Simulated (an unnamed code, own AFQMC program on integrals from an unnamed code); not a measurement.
# Breaking Al4–Cl6 in C3H8AlClO, singlet

```xyz
14

C    -0.0917    0.0853    1.7114
C    -0.1175   -0.4452    0.2763
C     1.2649   -0.8927   -0.2057
Al   -0.9818    0.7736   -0.9863
O    -0.5592    0.7368   -2.6308
Cl   -2.4843    2.1296   -0.3689
H     0.5576    0.9721    1.8050
H    -1.0912    0.3773    2.0693
H     0.3025   -0.6743    2.4095
H    -0.7825   -1.3335    0.2599
H     1.9814   -0.0544   -0.2168
H     1.6871   -1.6657    0.4608
H     1.2393   -1.3093   -1.2244
H    -0.9375    1.2713   -3.3306
```

Products: C3H8AlO (doublet; CH3–CH(–CH3)–Al–OH) and Cl (doublet), each relaxed with PBE0/def2-SVP like the molecule; electronic energies without zero-point terms. Determinants: RHF, UHF and UHF in that order.

Basis def2-SVP. Only valence electrons are correlated. The unnamed code and our own AFQMC program on the same integrals; the CISD trial comes from CCSD amplitudes, and released means the phaseless constraint is let go. Error bars are statistical, one sigma. The errors of all members are added in quadrature.

No full CI on the walks' own integrals is used here. The released AFQMC energy serves as the reference, which it does only where one determinant dominates, the energy is flat over the last release times and near the phaseless one (40 meV or 2 meV an electron, half that with transition metals). On small molecules, where full CI could be run and the noise was under 10 meV, such values lay within 10 meV of it in 19 cases of 20, a flattering rate, since the rule was set on those same cases; what remains of the bias isn't in the error bar. Each member takes its own surest rung, up to full CI.

Errors are counted within def2-SVP, not against nature.

Cautions: C₃H₈AlClO (singlet): the released value is read at 0.63 1/Eh with a noise of 16 meV, more than in the cases checked, later times being too noisy (meV from the phaseless value at times in 1/Eh: -13 ± 14 at 0.21, -44 ± 17 at 0.42, -19 ± 16 at 0.63, -3 ± 23 at 0.90); C₃H₈AlO (doublet): the released value is read at 0.90 1/Eh with a noise of 17 meV, more than in the cases checked (meV from the phaseless value at times in 1/Eh: -13 ± 16 at 0.21, -32 ± 12 at 0.42, -37 ± 14 at 0.63, -25 ± 17 at 0.90).

```json
{"level": "CCSD", "bond energy (kcal/mol)": "114.4"}
{"level": "MP2", "bond energy (kcal/mol)": "119.0"}
```

Question: From these cheaper values, estimate the bond energy at the reference level in def2-SVP.

Answer: 115.3 ± 0.5 kcal/mol (AFQMC with the constraint released in def2-SVP).

```json
{"level": "HF", "bond energy (kcal/mol)": "98.2", "error against released AFQMC (kcal/mol)": "-17.1 ± 0.5"}
{"level": "CCSD(T)", "bond energy (kcal/mol)": "115.2", "error against released AFQMC (kcal/mol)": "-0.1 ± 0.5"}
{"level": "ph-AFQMC/CISD", "bond energy (kcal/mol)": "115.5 ± 0.4", "error against released AFQMC (kcal/mol)": "0.2 ± 0.7"}
```

Correlation beyond CCSD(T) changes it by less than twice the noise. The perturbative (T) step is worth +0.8 kcal/mol.

Released energies are given only where the last usable release times agree within the noise; a slower fall can still hide under it.

Cost: timed runs behind this (inputs of 13 to 14 atoms), wall time on AMD EPYC 7R13 (Zen 3): CCSD(T)/def2-SVP in the unnamed code (2 runs), 4.6 to 4.9 s each on one NVIDIA H100 GPU, with one thread; PBE/def2-SVP in the unnamed code (2 runs), 4.2 to 6 s each on one thread; PBE0/def2-SVP in the unnamed code (2 runs), 6 to 8.5 s each on one thread. Each time covers all that its run computed. The hosts and some GPUs were shared, and the unnamed code was a development build.
